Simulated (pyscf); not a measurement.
Structures and frequencies: ωB97X-D3(BJ)/def2-SVP in PySCF. MP2 and CC: frozen core, UHF for open shells. ΔMP2 is the change of the MP2 total energy from the triple- to the quadruple-zeta basis.

Task: Estimate the classical barrier height and the reaction energy of `[NH3]` + `[Cl]` [doublet] → `[NH2]` [doublet] + `[ClH]` at CCSD(T)/def2-TZVPP + ΔMP2(QZVPP). The step runs on the doublet surface, breaks H–N and forms Cl–H; take the separated reactants as zero.

Result: ΔE‡ = 30.1 kJ/mol, ΔE = +35.2 kJ/mol. Zero-point energy shifts the barrier by -15.9 kJ/mol. It is a hydrogen abstraction, with an imaginary mode of 591i cm⁻¹. On the reactant side the descent ends in a bound adduct, 44.1 kJ/mol under the separated species and 62.3 kJ/mol under the saddle at ωB97X-D3(BJ)/def2-TZVP. On the product side the descent ends in a complex, 29.0 kJ/mol under the separated species and 13.9 kJ/mol under the saddle at ωB97X-D3(BJ)/def2-TZVP. At CCSD(T) the saddle lies under the separated products, which points to a path from their complex (located at ωB97X-D3(BJ) alone), and parting the products costs more than the saddle. At ωB97X-D3(BJ) the barrier from the zero used here is 18.1 kJ/mol. This is the saddle that the search found; another between the same sides may lie lower. The angle at the transferred H is 148°. The CCSD(T) − MP2 part came from the unnamed code, without density fitting, on the same reference. Left out: the spin-orbit lowering of Cl.
